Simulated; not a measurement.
Cubic perovskite KNbO3 (cubic high-temperature phase), treated with PBEsol+SOC (PAW).

Numerical settings: plane-wave cutoff 520 eV, 8×8×8 k mesh, Fermi–Dirac smearing 0.01 eV, PAW data made under PBE.

Cell (measured lattice):

```yaml
crystal:
  lattice:
    - [4.02000, 0.00000, 0.00000]
    - [0.00000, 4.02000, 0.00000]
    - [0.00000, 0.00000, 4.02000]
  atoms:
    - { symbol: K, position: [0.00000, 0.00000, 0.00000] }
    - { symbol: Nb, position: [0.50000, 0.50000, 0.50000] }
    - { symbol: O, position: [0.50000, 0.00000, 0.50000] }
    - { symbol: O, position: [0.00000, 0.50000, 0.50000] }
    - { symbol: O, position: [0.50000, 0.50000, 0.00000] }
```

Question: Predict the band gap and smallest direct gap on the k points sampled.

Answer: 
* **band gap**: 1.44 eV (indirect)
* **smallest direct gap on the k points sampled**: 2.07 eV

Note: held by symmetry at 0 K, a high-temperature phase can be a saddle point; cell and atoms aren't relaxed at this level (pressure -4.5 GPa).

Computed values are for the static lattice.

The program is a quantum-chemistry and plane-wave code.
